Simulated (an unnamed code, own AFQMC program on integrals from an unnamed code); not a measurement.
## CH₅AlFN, singlet, reference energies and how methods fare

```xyz
9

C    -0.2414    0.6727   -1.0650
N    -0.4855   -0.2859   -0.0102
Al    0.5482   -0.7388    1.3484
F     2.0282    0.0197    1.4793
H    -0.9864    1.4895   -1.0789
H     0.7453    1.1408   -0.9288
H    -0.2429    0.2103   -2.0693
H    -1.3900   -0.7393   -0.1031
H     0.1130   -1.8154    2.4104
```

Geometry: a PBE0/def2-SVP stationary point, not shown to be a minimum. Basis def2-TZVP. Only valence electrons are correlated. Integrals, coupled cluster, full CI and functionals: unnamed code; the random walks run on the same integrals in our own AFQMC program. The CISD trial takes its coefficients from CCSD amplitudes. Released means that phaseless walkers are propagated on without the constraint, phases kept. Error bars are statistical, one sigma.

Best estimates are CCSD(T) at the basis-set limit (def2-TZVPP/QZVPP) plus the step from CCSD(T) to the highest rung at hand in def2-TZVP, named in the table (released AFQMC can keep some 10 meV of bias). Fragments are relaxed and keep their bonds. No zero-point, core-correlation or spin–orbit terms. Other levels are in def2-TZVP; a dash marks a level that is missing or breaks spin symmetry for a member.

Cautions: CH₅AlFN (singlet): the released value is read at 0.60 1/Eh with a noise of 12 meV, more than in the cases checked (meV from the phaseless value at times in 1/Eh: 0 ± 7 at 0.20, -9 ± 9 at 0.40, -12 ± 12 at 0.60); CH₅AlN (doublet): the released value is read at 1.00 1/Eh (meV from the phaseless value at times in 1/Eh: -8 ± 5 at 0.24, -14 ± 7 at 0.50, -2 ± 6 at 1.00).

| process | best estimate (kJ/mol) | highest rung |
| --- | --- | --- |
| Al3–F4 → CH5AlN (doublet) + F (doublet) | 682 ± 1 | released AFQMC |
| Al3–N2 → AlHF (doublet; AlH–F) + CH4N (doublet) | 446 ± 1 | released AFQMC |
| to free atoms | 3261 ± 1 | released AFQMC |

Errors against the best estimates in kJ/mol, the processes numbered in the order above:

```csv
level,"error, 1","error, 2","error, 3"
MP2,9,13,-80
CCSD(T),-22,-11,-131
ph-AFQMC/CISD,-23 ± 1,-12 ± 0.9,-131 ± 0.8
CCSD(T)/CBS,0,1,0
PBE,-20,-36,11
r2SCAN,-26,-37,-24
PBE0,-38,-34,-49
B3LYP,-25,-37,-33
wB97M-V,-5,-2,-8
B2PLYP,-16,-19,-52
```

Cost at the first geometry (cards were shared with other jobs): PBE0/def2-TZVP, 8 s on 1 thread of AMD EPYC 7R13 Processor (Zen 3) (shared host); RCCSD(T)/def2-TZVP, 16 s on 1 × NVIDIA H100 80GB HBM3 with 1 thread of AMD EPYC 7R13 Processor (Zen 3) (shared host).

Best estimates are given only where the step beyond CCSD(T) is under 0.3 eV and no member's determinant is very poor (T1 over 0.05, or 0.07 for open shells, ⟨S²⟩ too high by 0.3, two states mixed), so the hardest cases are missing from such tables.

The functionals ran in a triple-zeta set and keep a basis error of their own, a few kJ/mol for each bond in atomization energies and more for double hybrids, so close places among them and the extrapolated levels can swap.

Each member of a difference takes its own highest rung, so a best estimate needn't equal the limit plus the step of one row. A walk keeps the symmetry of its determinant, which the program's search chose and which needn't be the lowest solution, so a lower state of the same spin and another symmetry isn't excluded. Released energies are given only where the last usable release times agree within the noise; a slower fall can still hide under it.
